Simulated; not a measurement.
Ideal-gas functions of `F[SiH2][SiH3]` at 298.15 K and 1 bar, from a frequency run at PBE0-D4/def2-TZVP.

Molar mass 80.21 g/mol, point group Cs (symmetry number 1), electronic degeneracy 1, moments of inertia 31.794, 153.468, 173.442 u Å². Harmonic wavenumbers (cm⁻¹, unscaled): 100, 163, 352, 411, 513, 612, 737, 838, 852, 906, 932, 940, 953, 2212, 2222, 2224, 2228, 2236.

Use S(trans) = R[1.5 ln M + 2.5 ln T − 1.1517]; rotational temperatures θ = 24.2544 K / I; S(rot) = R[ln(√π/σ · √(T³/θAθBθC)) + 1.5]; for each mode x = 1.438777 ν̃/T, S = R[x/(eˣ − 1) − ln(1 − e⁻ˣ)] and H = RT x/(eˣ − 1); 1 cm⁻¹ = 0.0119627 kJ/mol; R = 8.31446 J/(mol·K).

By hand: the entropy, in J/(mol·K).

Translation 163.5. Rotation: θ = 0.7629, 0.158, 0.1398 K, giving 105.3. Vibration, mode by mode: 14.45, 10.52, 4.84, 3.86, 2.62, 1.80, 1.11, 0.75, 0.71, 0.57, 0.51, 0.50, 0.47, 0.00, 0.00, 0.00, 0.00, 0.00, in all 42.7. Electronic 0.0. Sum 311.5 J/(mol·K).

By hand: H − E and G − E in kJ/mol, counted from the electronic energy.

Zero-point energy ½ × 19431 × 0.0119627 = 116.2; thermal vibration 7.4; translation, rotation and pV give 4 RT = 9.9. H − E = 133.5 kJ/mol, and G − E = 133.5 − 298.15 × 311.5/1000 = 40.6 kJ/mol.

Vibration gives 14 % of the entropy, 14.5 J/(mol·K) of it from the mode under 150 cm⁻¹: soft modes count most, and the harmonic formula is weakest for them.

Wall-clock times of runs on this molecule (8 atoms): PBE0-D4/def2-TZVP relaxation, 8.5 s; PBE0-D4/def2-TZVP vibrational analysis, 40 s. They ran on 2 threads (processor not recorded). The program was a development build.
